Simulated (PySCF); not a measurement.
Oxalyl fluoride, C2F2O2.
Z-matrix (Å and degrees, PBE0-D3(BJ)/def2-SVP geometry), rows numbered from 1:
```
O 
C   1  1.1779
F   2  1.3163  1  124.17
C   2  1.5298  1  125.78  3   179.88
O   4  1.1779  2  125.88  1  -179.13
F   4  1.3163  2  110.02  1     0.80
```

Method: PBE0-D3(BJ)/def2-SVP geometry optimisation, gas phase (PySCF).

Masses are those of the commonest isotopes; rigid-rotor values at the optimised geometry. The values belong to one conformer with, in the numbering `[O:1]=[C:2]([F:3])[C:4](=[O:5])[F:6]`, O1–C2–C4–O5 -179°.

(1) What are A, B and C (MHz)?

(2) Classify the top.

(3) Is it planar, by Δ = Ic − Ia − Ib?

(4) Give the coordinates in the principal-axis frame, origin at the centre of mass.

(5) Where do the levels up to J = 3 lie, in MHz?

Results:

(1) Ia = 84.27, Ib = 140.89, Ic = 225.15 u·Å²; 505379 MHz·u·Å²/I gives A = 5997, B = 3587, C = 2245 MHz.

(2) An asymmetric top. Ray's parameter κ = (2B − A − C)/(A − C) = -0.284; −1 is the prolate and +1 the oblate limit.

(3) Planar: Δ = Ic − Ia − Ib = -0.01 u·Å². For a rigid frame Δ = −2 Σ m c², so it vanishes when all atoms lie in the ab plane; here none is more than 0.01 Å from it.

(4) The sense of each axis is arbitrary; atoms in the order of the calculation.
```
atom  mass (u)   a (Å)   b (Å)   c (Å)
  O1    15.995  -1.194  -1.265   0.008
  C2    12.000  -0.744  -0.176   0.000
  F3    18.998  -1.469   0.923  -0.007
  C4    12.000   0.744   0.177   0.001
  O5    15.995   1.196   1.264   0.008
  F6    18.998   1.468  -0.923  -0.007
```

(5) Above 0(0,0):
J = 1: 1(0,1) 5832, 1(1,1) 8241, 1(1,0) 9584
J = 2: 2(0,2) 17071, 2(1,2) 18562, 2(1,1) 22590, 2(2,1) 29819, 2(2,0) 30243
J = 3: 3(0,3) 33090, 3(1,3) 33810, 3(1,2) 41776, 3(2,2) 47314, 3(2,1) 49215, 3(3,1) 62952, 3(3,0) 63041

The point group C2h allows no dipole (computed: 0.01 D), so a rigid rotor has no electric-dipole lines.

Not checked by PBE0-D3(BJ)/def2-SVP frequencies. No vibrational averaging or centrifugal distortion is included, and the geometry carries the error of its method.

On one thread, Intel Xeon Platinum 8375C at 2.90 GHz (x86_64), shared host, this took 14 s and 0.36 GiB of memory at its peak. This is the geometry optimisation.
